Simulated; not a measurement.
Two isomers of C3H5N: A = `CC1C=N1`, B = `NC1C=C1`.

Gas-phase electronic energies from the program, PBE0-D4/def2-TZVP geometries. CCSD(T)/CBS is the MP2 limit (def2-TZVPP, def2-QZVPP) plus CCSD(T) − MP2 in def2-TZVPP, frozen cores. Functionals use def2-TZVPP. Each species was taken in one conformer, which may not be the lowest.

(1) Which isomer does CCSD(T)/CBS put lower? Give the gap. (An estimate is asked.)

(2) Give E(B) − E(A) in kcal/mol with B2PLYP, ωB97M-V, MP2/def2-TZVPP, CCSD/def2-TZVPP, PBE-D4, BLYP-D4, r2SCAN-D4. (Estimate.)

(3) Does the order hold for the free energy at 298.15 K (harmonic terms from PBE0-D4)? (Best estimate.)

Largest T1 diagnostic: 0.011.

## Answers

(1) The calculation gave: A, by 13.5 kcal/mol.

(2) The program gave: B2PLYP 14.3, ωB97M-V 13.4, MP2/def2-TZVPP 14.6, CCSD/def2-TZVPP 14.8, PBE-D4 13.2, BLYP-D4 14.3, r2SCAN-D4 13.6. None reverses the order clearly.

(3) The program gave: Yes: G(B) − G(A) = +13.9 kcal/mol, for one conformer each.

From BLYP to BHLYP (50 % exact exchange), in def2-TZVPP and without D4, E(B) − E(A) moves by −1.5 kcal/mol. Leaving LDA and LC-ωPBE aside and taking each functional with its dispersion term where it has one, the values spread over 1.8 kcal/mol, from PBE0-D4 to B2PLYP. LDA lies −3.7 kcal/mol from PBE without D4.

Wall-clock times of runs on species here (9 atoms): BLYP-D4/def2-TZVPP single point (2 runs), 1.9 to 2 s each; PBE0-D4/def2-TZVPP single point (2 runs), 2.5 to 2.6 s each; PBE0-D4/def2-TZVP relaxation (2 runs), 18 to 21 s each; PBE0-D4/def2-TZVP vibrational analysis (2 runs), 97 s each. They ran on 2 threads of Arm Neoverse V1. The hosts were shared, so the times are rough. The program was a development build.
